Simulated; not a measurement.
## Relaxing TaW2

These are results of DFT PBE, scalar-relativistic, plane waves, PAW, not measurements. Cutoff 420 eV, Γ-centred k mesh, Gaussian smearing, no spin polarisation in the final step.

TaW2 was placed on the MoSi2 (C11b) structure type (I4/mmm, No. 139), with Ta in place of Mo, W in place of Si, at a guessed volume.

```
Ta W
1.0
    -1.68541    1.68541    4.13453
     1.68541   -1.68541    4.13453
     1.68541    1.68541   -4.13453
Ta W
1 2
Direct
  0.00000 0.00000 0.00000
  0.66500 0.66500 0.00000
  0.33500 0.33500 0.00000
```

Cell and atoms relax at zero pressure; the relaxation can't lower the symmetry of the start. After a coarse first stage the cell is made exact in the group found at 0.06 Å.

Formation energies are uncorrected and refer to the elements' standard structures at the same level.

Which crystal results?

It keeps I4/mmm (No. 139). The result has the MoSi2 (C11b) structure. Conventional cell: a = 3.215 Å, c = 9.702 Å. Ta has 8 W at 2.81 Å, 2 W at 3.20 Å and 4 Ta at 3.22 Å; W is coordinated by 4 W at 2.75 Å, 4 Ta at 2.81 Å, 1 Ta at 3.20 Å and 5 W at 3.22–3.31 Å.

```xyz
3
Lattice="-1.6075 1.6075 4.8509 1.6075 -1.6075 4.8509 1.6075 1.6075 -4.8509" Properties=species:S:1:pos:R:3 pbc="T T T"
Ta    0.0000    0.0000    0.0000
W     0.0000    0.0000    6.5042
W     0.0000    0.0000    3.1975
```

What are its volume, energy, density and gap?

The volume per atom is 16.71 Å³. The density is 18.17 g/cm³. The energy over the elements is -0.11 eV/atom and the gap on the 18×18×18 mesh is 0 eV (a metal).

The final run used a 18×18×18 mesh on its 3-atom cell and 0.10 eV smearing. The k mesh leaves about 4 meV/atom of noise in metals. Spin–orbit coupling is left out. Symmetry constrained the relaxation, so the result can be a saddle point. The steps took about 2.4 core-minutes in all.